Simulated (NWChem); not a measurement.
# the pair CH2ClNO···HF: a chain of runs

Wanted: the energy (singlet CH3ClFNO, B97-D/def2-SVP), then the energy (singlet CH2ClNO, B97-D/def2-SVP), then the energy (singlet HF, B97-D/def2-SVP), then the energy (singlet CH2ClNO, B97-D/def2-SVP), then the energy (singlet HF, B97-D/def2-SVP) of CH3ClFNO and its partners. 

The calculation is run with NWChem 7.3.0.

**1. The structure to begin with**

The species is CH3ClFNO (8 atoms), meant as a singlet with charge 0. The two molecules were placed rigidly side by side, at 1.1 times their contact distance; the pair isn't optimised.

Bond lengths: N1–C2 1.250 Å, C2–O3 1.330 Å, C2–Cl4 1.737 Å, N1–H5 1.012 Å, O3–H6 0.968 Å, F7–H8 0.920 Å. Angles: N1–C2–O3 123.7°, N1–C2–Cl4 126.5°, O3–C2–Cl4 109.8°, C2–N1–H5 113.2°, C2–O3–H6 106.1°.

**2. The energy at B97-D/def2-SVP (run 1)**

Contents of ch3clfno.nw:

```
start ch3clfno
title "CH3ClFNO energy"
memory total 2200 mb
charge 0

geometry units angstrom noautosym nocenter noautoz
N        0.247080       1.016250      -0.292300
C       -0.137020      -0.142350      -0.022000
O        0.538880      -0.980350       0.758100
Cl      -1.593420      -0.905650      -0.581600
H       -0.389620       1.516250      -0.899500
H        1.334080      -0.504150       1.037300
F        2.261360      -2.353250      -1.711730
H        2.466470      -2.953480      -2.378050
end

basis spherical bse
* library def2-SVP
end

dft
xc becke97-d
grid fine
convergence energy 1e-08
maxiter 100
mulliken
print low
end

task dft energy
```

On the command line:

```sh
$ nwchem ch3clfno.nw > ch3clfno.out
```

Standard output, shortened:

```text
[...]
 d= 0,ls=0.0,diis     1   -729.2812273685 -9.41D+02  2.25D-02  1.34D+00     1.1
[...]
 d= 0,ls=0.0,diis    12   -729.4376257584 -1.16D-10  9.70D-08  1.59D-10    10.8
         Total DFT energy =     -729.437625758367
      One electron energy =    -1427.929084371068
           Coulomb energy =      547.271663984746
    Exchange-Corr. energy =      -60.700366753136
 Nuclear repulsion energy =      211.923269804504
    Dispersion correction =       -0.003108423413
[...]
      Total Density - Mulliken Population Analysis
     ---------------------------------------------
    Atom       Charge   Shell Charges
 -----------   ------   -------------------------------------------------------
    1 N    7     7.11   1.99  1.03  0.46  2.40  1.21  0.02
    2 C    6     5.96   1.99  0.96  0.14  2.01  0.74  0.12
    3 O    8     8.13   1.99  1.10  0.59  2.90  1.53  0.01
    4 Cl  17    17.10   2.00  1.99  1.28  0.68  5.93  2.19  3.00  0.03
    5 H    1     0.89   0.73  0.11  0.05
    6 H    1     0.81   0.68  0.06  0.07
    7 F    9     9.22   1.99  1.12  0.76  3.37  1.97  0.00
    8 H    1     0.78   0.65  0.03  0.09
[...]
```

Run time: 11 s. Hardware: 1 thread of Intel Xeon Platinum 8488C (Sapphire Rapids), shared host; peak memory 0.12 GiB.

**3. CH2ClNO: a single-point energy at B97-D/def2-SVP (run 2)**

Contents of ch2clno.nw:

```
start ch2clno
title "CH2ClNO"
memory stack 880 mb heap 220 mb global 1100 mb
geometry noautosym nocenter noautoz
N     0.247080    1.016250   -0.292300
C    -0.137020   -0.142350   -0.022000
O     0.538880   -0.980350    0.758100
Cl   -1.593420   -0.905650   -0.581600
H    -0.389620    1.516250   -0.899500
H     1.334080   -0.504150    1.037300
end
basis spherical bse
* library def2-SVP
end
dft
xc becke97-d
grid fine
convergence energy 1e-08
iterations 100
mulliken
print low
end
task dft energy
```

On the command line:

```sh
$ nwchem ch2clno.nw > ch2clno.out
```

Standard output, shortened:

```text
[...]
 d= 0,ls=0.0,diis     1   -628.9971678952 -7.83D+02  2.74D-02  1.07D+00     0.8
[...]
 d= 0,ls=0.0,diis    12   -629.1263335231 -7.71D-11  1.00D-07  1.02D-10     7.4
         Total DFT energy =     -629.126333523121
      One electron energy =    -1170.698963512666
           Coulomb energy =      437.848346376880
    Exchange-Corr. energy =      -49.878023815453
 Nuclear repulsion energy =      153.604475294262
    Dispersion correction =       -0.002167866145
[...]
      Total Density - Mulliken Population Analysis
     ---------------------------------------------
    Atom       Charge   Shell Charges
 -----------   ------   -------------------------------------------------------
    1 N    7     7.11   1.99  1.03  0.46  2.40  1.21  0.02
    2 C    6     5.97   1.99  0.96  0.15  2.01  0.75  0.12
    3 O    8     8.13   1.99  1.10  0.59  2.90  1.53  0.01
    4 Cl  17    17.09   2.00  1.99  1.29  0.68  5.93  2.19  2.99  0.03
    5 H    1     0.89   0.73  0.11  0.05
    6 H    1     0.81   0.68  0.06  0.07
[...]
```

It took 8.1 s on 1 thread of Intel Xeon Platinum 8488C (Sapphire Rapids), shared host; peak memory 0.11 GiB.

**4. HF: a single-point energy at B97-D/def2-SVP (run 3)**

Contents of fh.nw:

```
start fh
memory total 2200 mb
geometry units angstrom noautosym nocenter noautoz
  F     2.261360   -2.353250   -1.711730
  H     2.466470   -2.953480   -2.378050
end
basis spherical bse
  F library def2-SVP
  H library def2-SVP
end
dft
  xc becke97-d
  grid fine
  convergence energy 1e-08
  maxiter 100
  mulliken
  noprint "final vectors analysis"
end
task dft energy
```

On the command line:

```sh
$ nwchem fh.nw > fh.out
```

Standard output, shortened:

```text
[...]
          Wavefunction type:  closed shell.
          No. of atoms     :     2
          No. of electrons :    10
[...]
          Charge           :     0
          Spin multiplicity:     1
[...]
          AO basis - number of functions:    19
[...]
              XC Information
              --------------
                   Becke 97-D Method XC Functional
                  Becke 1997-D Exchange Functional  1.000
                Becke 1997-D Correlation Potential  1.000
[...]
 d= 0,ls=0.0,diis     1   -100.2808219753 -1.05D+02  3.22D-02  2.88D-01     0.1
[...]
 d= 0,ls=0.0,diis     7   -100.3093206816 -1.10D-09  4.22D-08  3.67D-12     0.4
         Total DFT energy =     -100.309320681634
      One electron energy =     -150.623938785690
           Coulomb energy =       55.962128023569
    Exchange-Corr. energy =      -10.824460892421
 Nuclear repulsion energy =        5.176952602229
    Dispersion correction =       -0.000001629320
[...]
      Total Density - Mulliken Population Analysis
     ---------------------------------------------
    Atom       Charge   Shell Charges
 -----------   ------   -------------------------------------------------------
    1 F    9     9.22   1.99  1.12  0.76  3.37  1.97  0.01
    2 H    1     0.78   0.65  0.03  0.09
[...]
```

It took 0.91 s on 1 thread of Intel Xeon Platinum 8488C (Sapphire Rapids), shared host; peak memory 0.1 GiB.

**5. CH2ClNO among ghost functions: the energy at B97-D/def2-SVP (with ghost functions) (run 4)**

Contents of struct.nw:

```
start struct
memory 2200 mb

geometry units angstroms noautosym nocenter noautoz
  N      0.247080     1.016250    -0.292300
  C     -0.137020    -0.142350    -0.022000
  O      0.538880    -0.980350     0.758100
  Cl    -1.593420    -0.905650    -0.581600
  H     -0.389620     1.516250    -0.899500
  H      1.334080    -0.504150     1.037300
  bqF      2.261360    -2.353250    -1.711730
  bqH      2.466470    -2.953480    -2.378050
end

basis spherical bse
  N library def2-SVP
  C library def2-SVP
  O library def2-SVP
  Cl library def2-SVP
  H library def2-SVP
  bqF library F def2-SVP
  bqH library H def2-SVP
end

dft
  xc becke97-d
  grid fine
  convergence energy 1e-08
  maxiter 100
  mulliken
  print low
end

task dft energy
```

On the command line:

```sh
$ nwchem struct.nw > struct.out
```

Standard output, shortened:

```text
[...]
 d= 0,ls=0.0,diis     1   -628.9973472056 -7.83D+02  2.15D-02  1.07D+00     1.1
[...]
 d= 0,ls=0.0,diis    12   -629.1265333975 -8.04D-11  7.94D-08  1.03D-10    10.6
         Total DFT energy =     -629.126533397492
      One electron energy =    -1170.694560558248
           Coulomb energy =      437.843330573695
    Exchange-Corr. energy =      -49.877610841057
 Nuclear repulsion energy =      153.604475294262
    Dispersion correction =       -0.002167866145
[...]
      Total Density - Mulliken Population Analysis
     ---------------------------------------------
    Atom       Charge   Shell Charges
 -----------   ------   -------------------------------------------------------
    1 N    7     7.11   1.99  1.03  0.46  2.40  1.21  0.02
    2 C    6     5.97   1.99  0.96  0.14  2.01  0.75  0.12
    3 O    8     8.13   1.99  1.10  0.60  2.90  1.53  0.01
    4 Cl  17    17.09   2.00  1.99  1.29  0.68  5.93  2.19  2.99  0.03
    5 H    1     0.89   0.73  0.11  0.05
    6 H    1     0.81   0.68  0.06  0.07
    7 X    0     0.00   0.00 -0.00  0.00 -0.00  0.00 -0.00
    8 X    0     0.00   0.00  0.00  0.00
[...]
```

Wall time 11 s (1 thread of Intel Xeon Platinum 8488C (Sapphire Rapids), shared host); peak memory 0.12 GiB.

**6. HF among ghost functions: the energy at B97-D/def2-SVP (with ghost functions) (run 5)**

Contents of job.nw:

```
start job
title "FH B97-D"
memory total 2200 mb

geometry noautosym nocenter noautoz
F      2.261360    -2.353250    -1.711730
H      2.466470    -2.953480    -2.378050
bqN      0.247080     1.016250    -0.292300
bqC     -0.137020    -0.142350    -0.022000
bqO      0.538880    -0.980350     0.758100
bqCl    -1.593420    -0.905650    -0.581600
bqH     -0.389620     1.516250    -0.899500
bqH      1.334080    -0.504150     1.037300
end

basis spherical bse
F library def2-SVP
H library def2-SVP
bqN library N def2-SVP
bqC library C def2-SVP
bqO library O def2-SVP
bqCl library Cl def2-SVP
bqH library H def2-SVP
end

dft
xc becke97-d
mult 1
grid fine
convergence energy 1e-08
iterations 100
mulliken
noprint "final vectors analysis"
end

task dft
```

On the command line:

```sh
$ nwchem job.nw > job.out
```

Standard output, shortened:

```text
[...]
          Wavefunction type:  closed shell.
          No. of atoms     :     8
          No. of electrons :    10
[...]
          Charge           :     0
          Spin multiplicity:     1
[...]
          AO basis - number of functions:    89
[...]
              XC Information
              --------------
                   Becke 97-D Method XC Functional
                  Becke 1997-D Exchange Functional  1.000
                Becke 1997-D Correlation Potential  1.000
[...]
 d= 0,ls=0.0,diis     1   -100.2815864550 -1.05D+02  7.02D-03  2.87D-01     0.8
[...]
 d= 0,ls=0.0,diis     7   -100.3101013827 -1.06D-09  9.19D-09  3.77D-12     5.6
         Total DFT energy =     -100.310101382697
      One electron energy =     -150.612799443251
           Coulomb energy =       55.948391454249
    Exchange-Corr. energy =      -10.822644366604
 Nuclear repulsion energy =        5.176952602229
    Dispersion correction =       -0.000001629320
[...]
      Total Density - Mulliken Population Analysis
     ---------------------------------------------
    Atom       Charge   Shell Charges
 -----------   ------   -------------------------------------------------------
    1 F    9     9.22   1.99  1.12  0.76  3.37  1.97  0.00
    2 H    1     0.78   0.65  0.03  0.09
    3 X    0    -0.00  -0.00  0.00 -0.00  0.00 -0.00 -0.00
    4 X    0     0.00   0.00 -0.00  0.00 -0.00  0.00 -0.00
    5 X    0    -0.00  -0.00  0.00 -0.00 -0.00  0.00 -0.00
    6 X    0    -0.00  -0.00 -0.00  0.00 -0.00 -0.00  0.00 -0.00 -0.00
    7 X    0    -0.00  -0.00 -0.00 -0.00
    8 X    0     0.00  -0.00  0.00 -0.00
[...]
```

Run time: 6.3 s. Hardware: 1 thread of Intel Xeon Platinum 8488C (Sapphire Rapids), shared host; peak memory 0.12 GiB.

**7. What came out**

```
                                                                                                                 quantity          value
                                                                                      run 1, B97-D/def2-SVP: total energy  -729.43763 Eh
                                                                                 run 1, B97-D/def2-SVP: dispersion energy   -8.16 kJ/mol
                                                                                                    CH2ClNO: total energy  -629.12633 Eh
                                                                                               CH2ClNO: dispersion energy   -5.69 kJ/mol
                                                                                                         HF: total energy  -100.30932 Eh
                                                                                                        HF: dipole moment         1.81 D
                                                                                                    HF: dispersion energy    0.00 kJ/mol
                                                                              CH2ClNO among ghost functions: total energy  -629.12653 Eh
                                                                         CH2ClNO among ghost functions: dispersion energy   -5.69 kJ/mol
                                                                                   HF among ghost functions: total energy  -100.31010 Eh
                                                                                  HF among ghost functions: dipole moment         1.83 D
                                                                              HF among ghost functions: dispersion energy    0.00 kJ/mol
              interaction energy of the rigid parts CH2ClNO and HF (parts in their own basis; closest atoms 3.31 Å apart)      -0.054 eV
interaction energy of the rigid parts CH2ClNO and HF (parts in the whole basis, counterpoise; closest atoms 3.31 Å apart)      -0.027 eV
```

What this shows: The interaction energy of the rigid parts CH2ClNO and HF (parts in their own basis; closest atoms 3.31 Å apart) is −0.05 eV (−1.2 kcal/mol): the parts attract. Without counterpoise this holds the superposition error of the basis. The interaction energy of the rigid parts CH2ClNO and HF (parts in the whole basis, counterpoise; closest atoms 3.31 Å apart) is −0.03 eV (−2.6 kJ/mol): the parts attract. The basis-set superposition error is 2.6 kJ/mol. Mulliken charges (run 1, B97-D/def2-SVP) run from -0.22 on F7 to +0.22 on H8. Mulliken charges (CH2ClNO) run from -0.13 on O3 to +0.19 on H6.
